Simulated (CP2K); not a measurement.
# GFN1-xTB run of CH6BN (SMILES BCN), part 2 of 2

CP2K 2026.2. Earlier steps stand in the parts before.

## 3. The distorted shape, same level

molecule.xyz

```xyz
9

B      0.475930     1.199173    -0.190672
C      0.346630    -0.358787    -0.315652
N     -0.495880    -1.030077     0.669138
H      1.257360     1.744433    -0.866702
H     -0.291610     1.870530     0.589760
H      0.003280    -0.540957    -1.354972
H      1.331810    -0.837247    -0.268082
H     -0.689400    -1.987437     0.394378
H     -1.379950    -0.547847     0.775268
```

qs.inp

```
&GLOBAL
    PROJECT qs
    RUN_TYPE ENERGY
    PRINT_LEVEL MEDIUM
&END GLOBAL

&FORCE_EVAL
    METHOD QS
    &DFT
        &QS
            METHOD XTB
            EPS_DEFAULT 1.0E-10
            &XTB
                GFN_TYPE 1
                CHECK_ATOMIC_CHARGES F
            &END XTB
        &END QS
        &POISSON
            PERIODIC NONE
            POISSON_SOLVER ANALYTIC
        &END POISSON
        &SCF
            SCF_GUESS ATOMIC
            EPS_SCF 1.0E-07
            MAX_SCF 80
            &DIAGONALIZATION
                ALGORITHM STANDARD
            &END DIAGONALIZATION
            &MIXING
                METHOD BROYDEN_MIXING
                ALPHA 0.4
                NBUFFER 8
            &END MIXING
        &END SCF
        &PRINT
            &MOMENTS
                PERIODIC F
                REFERENCE COM
                MAX_MOMENT 1
            &END MOMENTS
            &MO ON
                ENERGIES T
                OCCUPATION_NUMBERS T
                NDIGITS 6
                &EACH
                    QS_SCF 0
                &END EACH
                ADD_LAST NUMERIC
            &END MO
            &HIRSHFELD OFF
            &END HIRSHFELD
        &END PRINT
    &END DFT
    &SUBSYS
        &CELL
            ABC 18.7 19.9 18.1
            PERIODIC NONE
        &END CELL
        &TOPOLOGY
            COORD_FILE_NAME molecule.xyz
            COORD_FILE_FORMAT XYZ
            &CENTER_COORDINATES
            &END CENTER_COORDINATES
        &END TOPOLOGY
    &END SUBSYS
&END FORCE_EVAL
```

The run is started by

```console
$ OMP_NUM_THREADS=1 cp2k.psmp -i qs.inp -o qs.out
```

Output:

```text
CP2K| version string:                                       CP2K version 2026.2
 CP2K| Input file name                                                    qs.inp

 GLOBAL| Basis set file name                                           BASIS_SET
 GLOBAL| Potential file name                                           POTENTIAL
 GLOBAL| Coordinate file name                                       molecule.xyz
 GLOBAL| Method name                                                        CP2K
 GLOBAL| Project name                                                         qs
 GLOBAL| Run type                                                         ENERGY
 GLOBAL| FFT library                                                       FFTW3
 GLOBAL| Diagonalization library                                       ScaLAPACK
 GLOBAL| Global print level                                               MEDIUM
 GLOBAL| Total number of message passing processes                             1
 GLOBAL| Number of threads for this process                                    1
 GLOBAL| CPU model name                                                  UNKNOWN

 CELL| Volume [angstrom^3]:                                          6735.553000
 CELL| Vector a [angstrom]:      18.700     0.000     0.000   |a| =    18.700000
 CELL| Vector b [angstrom]:       0.000    19.900     0.000   |b| =    19.900000
 CELL| Vector c [angstrom]:       0.000     0.000    18.100   |c| =    18.100000
 CELL| Angle (b,c), alpha [degree]:                                    90.000000
 CELL| Angle (a,c), beta  [degree]:                                    90.000000
 CELL| Angle (a,b), gamma [degree]:                                    90.000000
 CELL| Numerically orthorhombic:                                             YES
 CELL| Periodicity                                                          NONE

 GENERATE|  Preliminary Number of Bonds generated:                             0
 GENERATE|  Achieved consistency in connectivity generation.

 xTB| Parameter file                                             xTB1_parameters
 xTB| Basis expansion STO-NG                                                   6
 xTB| Basis expansion STO-NG for Hydrogen                                      4
 xTB| Repulsive pair potential accuracy                               0.1000E-09
 xTB| Repulsive enhancement factor                                      0.000000
 xTB| Halogen interaction potential                                            T
 xTB| Halogen interaction potential cutoff radius                         20.000
 xTB| Nonbonded interactions                                                   F
 xTB| vdW potential type:                                              DFTD3(BJ)
 xTB| D3 Dispersion: Parameter                                         dftd3.dat
 xTB| Huckel constants ks kp kd                        1.850     2.250     2.000
 xTB| Huckel constants ksp k2sh                                  2.080     2.850
 xTB| Mataga-Nishimoto exponent                                            2.000
 xTB| Repulsion potential exponent                                         1.500
 xTB| Coordination number scaling kcn(s) kcn(p) kc     0.006    -0.003    -0.005
 xTB| Electronegativity scaling                                           -0.007
 xTB| Halogen potential scaling kxr kx2                          1.300     0.440
 xTB| SCC mixer:                                                       AUTO
 xTB| tblite accuracy:                                                 1.000E+00
 xTB| tblite SCC mixer damping:                                            0.400
 xTB| tblite SCC mixer iterations:                                           250
 xTB| tblite SCC mixer memory:                                               250
 xTB| tblite SCC mixer solver:                                         GVD
 xTB| tblite SCC mixer omega0:                                         1.000E-02
 xTB| tblite SCC mixer min weight:                                     1.000E+00
 xTB| tblite SCC mixer max weight:                                     1.000E+05
 xTB| tblite SCC mixer weight factor:                                  1.000E-02

 vdW POTENTIAL|                                                   Pair Potential
 vdW POTENTIAL|          DFT-D3 (Version 3.1)
 vdW POTENTIAL|          Potential Form: S. Grimme et al, JCP 132: 154104 (2010)
 vdW POTENTIAL|          BJ Damping: S. Grimme et al, JCC 32: 1456 (2011)
 vdW POTENTIAL|          Cutoff Radius [Bohr]:                             15.00
 vdW POTENTIAL|          s6 Scaling Factor:                               1.0000
 vdW POTENTIAL|          a1 Damping Factor:                               0.6300
 vdW POTENTIAL|          s8 Scaling Factor:                               2.4000
 vdW POTENTIAL|          a2 Damping Factor:                               5.0000
 vdW POTENTIAL|          Cutoff for CN calculation:                   0.1000E-05

 ATOMIC KIND INFORMATION

  1. Atomic kind: B                                     Number of atoms:       1

     Orbital Basis Set                                              Boron_STO-6G

       Number of orbital shell sets:                                           2
       Number of orbital shells:                                               2
       Number of primitive Cartesian functions:                               12
       Number of Cartesian basis functions:                                    4
       Number of spherical basis functions:                                    4
       Norm type:                                                              2

[... 115 lines left out ...]
  Step     Update method      Time    Convergence         Total energy    Change
[... 59 lines left out ...]
    59 Broy./Diag. 0.40E+00    0.0     0.00000597        -9.9056148729 -7.46E-07
    60 Broy./Diag. 0.40E+00    0.0     0.00000184        -9.9056153393 -4.66E-07
    61 Broy./Diag. 0.40E+00    0.0     0.00000211        -9.9056151846  1.55E-07
    62 Broy./Diag. 0.40E+00    0.0     0.00000176        -9.9056150088  1.76E-07
    63 Broy./Diag. 0.40E+00    0.0     0.00000022        -9.9056148438  1.65E-07
    64 Broy./Diag. 0.40E+00    0.0     0.00000051        -9.9056147872  5.66E-08
    65 Broy./Diag. 0.40E+00    0.0     0.00000007        -9.9056147640  2.32E-08

  *** SCF run converged in    65 steps ***

  Core Hamiltonian energy:                                    -10.03533440423161
  Repulsive potential energy:                                   0.11112577082095
  Electronic energy:                                            0.02027274109518
  DFTB3 3rd order energy:                                       0.00021749695758
  Dispersion energy:                                           -0.00189636866099
  Correction for halogen bonding:                               0.00000000000000

  Total energy:                                                -9.90561476401890

 MULLIKEN POPULATION ANALYSIS

  # Atom   Element   Kind        Atomic population                    Net charge
       1     B          1                 2.792538                      0.207462
       2     C          2                 3.981872                      0.018128
       3     N          3                 5.492872                     -0.492872
[... 5 lines of this table left out ...]
       9     H          4                 0.810969                      0.189031
 # Total charge                          18.000000                     -0.000000

 TB_DIPOLE| Dipole type                                             non-periodic
 TB_DIPOLE| Ref. Point [Bohr]      17.82885192      18.64553406      17.77245212
 TB_DIPOLE| Moment [a.u.]          -0.13963219      -0.16851228      -0.34768472
 TB_DIPOLE| Moment [Debye]         -0.35490959      -0.42831546      -0.88372633
 TB_DIPOLE| Derivative [a.u.]       0.00000000       0.00000000       0.00000000

 MO| EIGENVALUES AND OCCUPATION NUMBERS
 MO|
 MO|  Index      Eigenvalue [a.u.]        Eigenvalue [eV]             Occupation
 MO|      1              -0.741731             -20.183534               2.000000
 MO|      2              -0.619432             -16.855610               2.000000
 MO|      3              -0.567116             -15.432010               2.000000
[... 5 lines of this table left out ...]
 MO|      9              -0.396436             -10.787576               2.000000
 MO| Sum:                                                              18.000000
 MO| E(Fermi):           -0.396436 a.u.        -10.787576 eV

 ENERGY| Total FORCE_EVAL ( QS ) energy [hartree]             -9.905614764018896

 MEMORY| Estimated peak process memory [MiB]                                 152

 -------------------------------------------------------------------------------
 ----                             MULTIGRID INFO                            ----
 -------------------------------------------------------------------------------
 total grid count     :          2756              cutoff [a.u.]            1.00

 -------------------------------------------------------------------------------
 -                                                                             -
 -                                T I M I N G                                  -
 -                                                                             -
 -------------------------------------------------------------------------------
 SUBROUTINE                       CALLS  ASD         SELF TIME        TOTAL TIME
                                MAXIMUM       AVERAGE  MAXIMUM  AVERAGE  MAXIMUM
 CP2K                                 1  1.0    0.007    0.007    0.213    0.213
 qs_init_subsys                       1  2.0    0.003    0.003    0.109    0.109
 qs_dispersion_pairpot_init           1  3.0    0.096    0.096    0.096    0.096
 qs_energies                          1  2.0    0.000    0.000    0.094    0.094
 scf_env_do_scf                       1  3.0    0.000    0.000    0.090    0.090
 scf_env_do_scf_inner_loop           65  4.0    0.004    0.004    0.090    0.090
 qs_scf_new_mos                      65  5.0    0.001    0.001    0.063    0.063
 calculate_dm_sparse                 66  6.0    0.000    0.000    0.038    0.038
 cp_dbcsr_plus_fm_fm_t               66  7.0    0.001    0.001    0.038    0.038
 dbcsr_multiply_generic              66  8.0    0.002    0.002    0.031    0.031
 qs_ks_update_qs_env                 65  5.0    0.000    0.000    0.016    0.016
 rebuild_ks_matrix                   65  6.0    0.000    0.000    0.014    0.014
 build_gfn1_xtb_ks_matrix            65  7.0    0.002    0.002    0.014    0.014
 eigensolver                         66  6.0    0.004    0.004    0.013    0.013
 copy_dbcsr_to_fm                    67  6.0    0.001    0.001    0.012    0.012
 -------------------------------------------------------------------------------

 -------------------------------------------------------------------------------
```

Wall time 0.6 s (1 thread of Arm Neoverse N1, shared host); peak memory 0.15 GiB.

## 4. Outcome

What follows sums up all 2 parts.

At GFN1-xTB:

| quantity | value |
| --- | --- |
| first shape: total energy | -9.90883 Eh |
| first shape: dipole moment (from atomic charges alone) | 0.97 D |
| first shape: HOMO energy | -10.76 eV |
| first shape: dispersion energy | -4.98 kJ/mol |
| distorted shape: total energy | -9.90561 Eh |
| distorted shape: dipole moment (from atomic charges alone) | 1.04 D |
| distorted shape: HOMO energy | -10.79 eV |
| distorted shape: dispersion energy | -4.98 kJ/mol |
| energy change with the B1–H5 bond stretched from 1.167 to 1.284 Å | 0.087 eV |

What this shows: With the B1–H5 bond stretched from 1.167 to 1.284 Å the energy rises by 0.09 eV (8.4 kJ/mol). The first shape isn't relaxed at this level, so the change isn't measured from a minimum. The dipole (first shape) comes from point charges on the atoms alone, without atomic dipoles, so it is partial. The dipole (distorted shape) comes from point charges on the atoms alone, without atomic dipoles, so it is partial.
